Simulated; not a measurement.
SbPd₃: from a trial structure to a relaxed crystal

Level of theory: DFT PBE, scalar-relativistic, plane waves, PAW. Cutoff 420 eV, Γ-centred k mesh, Gaussian smearing, no spin polarisation in the final step.

The start puts SbPd₃ on the Li3N structure type (P6/mmm, No. 191), with Sb in place of N, Pd in place of Li, at a guessed volume.

```xyz
4
Lattice="4.1795 0.0000 0.0000 -2.0898 3.6196 0.0000 0.0000 0.0000 4.4111" Properties=species:S:1:pos:R:3 pbc="T T T"
Sb    0.0000    0.0000    0.0000
Pd    0.0000    0.0000    2.2055
Pd    0.0000    2.4130    0.0000
Pd    2.0898    1.2065    0.0000
```

Cell and atoms relax at zero pressure; the relaxation can't lower the symmetry of the start. After a coarse first stage the cell is made exact in the group found at 0.06 Å.

Energies over the elements count from the elements' standard structures at the same level, with no empirical corrections.

Q: Which crystal results?

A: It keeps P6/mmm (No. 191). The result has the Li3N structure. Conventional cell: a = 4.670 Å, c = 5.098 Å. Sb has 8 Pd at 2.55–2.70 Å; around Pd on Wyckoff site b (1 atom of the primitive cell) lie 2 Sb at 2.55 Å; Pd on Wyckoff site c (2 atoms of the primitive cell) is coordinated by 3 Sb at 2.70 Å and 3 Pd at 2.70 Å.

```
Sb Pd
1.0
     4.67013    0.00000    0.00000
    -2.33506    4.04445    0.00000
     0.00000    0.00000    5.09779
Sb Pd
1 3
Direct
  0.00000 0.00000 0.00000
  0.00000 0.00000 0.50000
  0.33333 0.66667 0.00000
  0.66667 0.33333 0.00000
```

Q: What are its volume, energy, density and gap?

A: The volume per atom is 24.07 Å³, the density is 7.61 g/cm³ and the energy over the elements is 0.24 eV/atom. The gap on the 12×12×10 mesh is 0 eV (a metal).

The final run used a 12×12×10 mesh on its 4-atom cell and 0.10 eV smearing. For metals, differences of a few meV/atom aren't resolved. Spin–orbit coupling is left out. Symmetry constrained the relaxation, so the result can be a saddle point.

Cost: 3 runs of about 2.2 core-minutes in all, on Arm Neoverse V1 (shared hosts).